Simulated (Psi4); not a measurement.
# P2H4: MP2/cc-pVTZ (sweep point 8)

What is the vertical electron affinity of P2H4 at MP2/cc-pVTZ (sweep point 8)? 

The calculation is run with Psi4 1.11.

2 further runs of the same task are left out: 2 set aside as unsound or not needed.

### Step 1. The system as given

P2H4: 6 atoms, total charge 0, spin state singlet. The coordinates come from a GFN2-xTB relaxation.

Bond lengths: P1–P2 2.153 Å, P1–H3 1.396 Å, P1–H4 1.395 Å, P2–H5 1.396 Å, P2–H6 1.397 Å. Angles: P1–P2–H5 94.0°, P1–P2–H6 93.9°, P2–P1–H3 93.7°, P2–P1–H4 93.8°, H5–P2–H6 92.1°, H3–P1–H4 92.1°.

### Step 2. The energy at MP2/cc-pVTZ (sweep point 8)

input.inp reads:

```
memory 1600 MB

molecule system {
  0 1
  P     -0.283120    -0.174900    -1.025310
  P      0.283570     0.173040     1.022920
  H     -1.638040     0.064280    -0.786220
  H     -0.441740    -1.549570    -0.845880
  H      1.639250    -0.062150     0.789640
  H      0.440080     1.549300     0.844850
  symmetry c1
}

set {
  basis cc-pVTZ
  puream true
  scf_type pk
  num_frozen_docc 10
  mp2_type conv
}

energy_value, wavefunction = energy("mp2", return_wfn=True)
```

Run with:

```
$ psi4 input.inp input.out -n 1
```

input.out:

```text
[...]
  Running in c1 symmetry.
[...]
  Nuclear repulsion =   91.209731348264143
[...]
  Multiplicity = 1
[...]
  Nalpha       = 17
  Nbeta        = 17
[...]
    Number of basis functions: 124
[...]
   @RHF iter   1:  -683.77554087835699   -2.60963e-01   1.82658e-03 ADIIS/DIIS
[...]
   @RHF iter  10:  -683.82217300982984   -1.18234e-11   3.69985e-09 DIIS
[...]
    Orbital Energies [Eh]
    ---------------------
    Doubly Occupied:
       1A    -79.943865     2A    -79.943797     3A     -7.488756
       4A     -7.488549     5A     -5.382062     6A     -5.381950
       7A     -5.381861     8A     -5.381656     9A     -5.380926
      10A     -5.380741    11A     -0.920678    12A     -0.781017
      13A     -0.561675    14A     -0.500503    15A     -0.465877
      16A     -0.452636    17A     -0.338042
[...]
  @RHF Final Energy:  -683.82217300982984
   => Energetics <=
    Nuclear Repulsion Energy =             91.2097313482641425
    One-Electron Energy =               -1127.7146307745611011
    Two-Electron Energy =                 352.6827264164671760
    Total Energy =                       -683.8221730098298394
[...]
 Multipole Moments:
 ------------------------------------------------------------------------------------
     Multipole            Electronic (a.u.)      Nuclear  (a.u.)        Total (a.u.)
 ------------------------------------------------------------------------------------
 L = 1.  Multiply by 2.5417464519 to convert [e a0] to [Debye]
 Dipole X            :          0.0016962           -0.0012262            0.0004700
 Dipole Y            :         -0.0058559            0.0050683           -0.0007876
 Dipole Z            :         -0.0073414            0.0065125           -0.0008289
 Magnitude           :                                                    0.0012363
[...]
	SCS-MP2 Total Energy (a.u.)        :  -684.15273728551313
	SOS-MP2 Total Energy (a.u.)        :  -684.13226286457018
	SCSN-MP2 Total Energy (a.u.)       :  -683.93027795240891
[...]
	SOS-PI-MP2 Total Energy (a.u.)     :  -684.18394450702692
[...]
	MP2 Total Energy (a.u.)            :  -684.14200448494239
[...]
```

Run time: 23 s. Hardware: 1 thread of AMD EPYC 7R43 (Zen 3), shared host; peak memory 0.96 GiB.

### Step 3. The doublet anion at the same level

calc.inp reads:

```
memory 1.6 GB

molecule m {
  -1 2
  P     -0.283120    -0.174900    -1.025310
  P      0.283570     0.173040     1.022920
  H     -1.638040     0.064280    -0.786220
  H     -0.441740    -1.549570    -0.845880
  H      1.639250    -0.062150     0.789640
  H      0.440080     1.549300     0.844850
  symmetry c1
}

set {
  basis cc-pVTZ
  reference uhf
  puream true
  scf_type pk
  num_frozen_docc 10
  mp2_type conv
  maxiter 150
}

e_tot, wfn = energy("mp2", return_wfn=True)
```

Run with:

```
$ psi4 -n 1 calc.inp calc.out
```

calc.out:

```text
[...]
  Running in c1 symmetry.
[...]
  Nuclear repulsion =   91.209731348264143
[...]
  Multiplicity = 2
[...]
  Nalpha       = 18
  Nbeta        = 17
[...]
    Number of basis functions: 124
[...]
   @UHF iter   1:  -683.61762412683015   -1.03047e-01   2.72423e-03 DIIS/ADIIS
[...]
   @UHF iter  21:  -683.71537039563964   -1.40517e-10   7.41159e-09 DIIS
[...]
   @S^2 Observed:                7.820720415E-01
[...]
    Orbital Energies [Eh]
    ---------------------
    Alpha Occupied:
       1A    -79.710924     2A    -79.710806     3A     -7.257928
       4A     -7.257761     5A     -5.153819     6A     -5.153305
       7A     -5.149883     8A     -5.149870     9A     -5.148486
      10A     -5.148425    11A     -0.709035    12A     -0.576604
      13A     -0.353849    14A     -0.293330    15A     -0.265396
      16A     -0.246482    17A     -0.138685    18A      0.084289
    Alpha Virtual:
      19A      0.289039    20A      0.322544    21A      0.351989
      22A      0.352158    23A      0.451546    24A      0.457380
      25A      0.493627    26A      0.535323    27A      0.563038
[...]
  @UHF Final Energy:  -683.71537039563964
   => Energetics <=
    Nuclear Repulsion Energy =             91.2097313482641425
    One-Electron Energy =               -1135.2513888493808736
    Two-Electron Energy =                 360.3262871054771495
    Total Energy =                       -683.7153703956396384
  UHF NO Occupations:
  HONO-2 :   16  A 1.9986656
  HONO-1 :   17  A 1.9861561
[...]
 Multipole Moments:
 ------------------------------------------------------------------------------------
     Multipole            Electronic (a.u.)      Nuclear  (a.u.)        Total (a.u.)
 ------------------------------------------------------------------------------------
 L = 1.  Multiply by 2.5417464519 to convert [e a0] to [Debye]
 Dipole X            :          0.0014479           -0.0012262            0.0002217
 Dipole Y            :         -0.0073898            0.0050683           -0.0023215
 Dipole Z            :         -0.0012008            0.0065125            0.0053117
 Magnitude           :                                                    0.0058011
[...]
	SCS-MP2 Total Energy (a.u.)        :  -684.06514800539514
	SOS-MP2 Total Energy (a.u.)        :  -684.04128966389806
	SCSN-MP2 Total Energy (a.u.)       :  -683.84134243874450
[...]
	SOS-PI-MP2 Total Energy (a.u.)     :  -684.09560954194114
[...]
	MP2 Total Energy (a.u.)            :  -684.05854481034635
[...]
```

It took 32 s on 1 thread of AMD EPYC 7R43 (Zen 3), shared host; peak memory 0.97 GiB.

### Step 4. Summary of results

Level: MP2/cc-pVTZ (sweep point 8), 10 core orbitals frozen.

| quantity | value |
| --- | --- |
| singlet P2H4: total energy | -684.14200 Eh |
| singlet P2H4: HOMO energy (Hartree–Fock orbitals) | -9.20 eV |
| singlet P2H4: LUMO energy (Hartree–Fock orbitals) | 3.23 eV |
| singlet P2H4: HOMO–LUMO gap (Hartree–Fock orbitals) | 12.43 eV |
| singlet P2H4: correlation energy (10 core orbitals frozen) | -319.8 mEh |
| doublet anion: total energy | -684.05854 Eh |
| doublet anion: HOMO energy (Hartree–Fock orbitals) (highest over α and β) | 2.29 eV |
| doublet anion: LUMO energy (Hartree–Fock orbitals) (lowest over α and β) | 7.87 eV |
| doublet anion: correlation energy (10 core orbitals frozen) | -343.2 mEh |
| doublet anion: ⟨S²⟩ of the reference determinant | 0.782 |
| vertical electron affinity (to the doublet anion) | -2.271 eV |

**Reading.** The anion lies 2.27 eV (219 kJ/mol) above the neutral: the electron isn't bound at this level, and such a value depends on the basis. Without diffuse functions anions come out too high. The HOMO (doublet anion) lies at positive energy, 2.29 eV: the electron is unbound at this level or held by a compact basis; values depend on the basis.
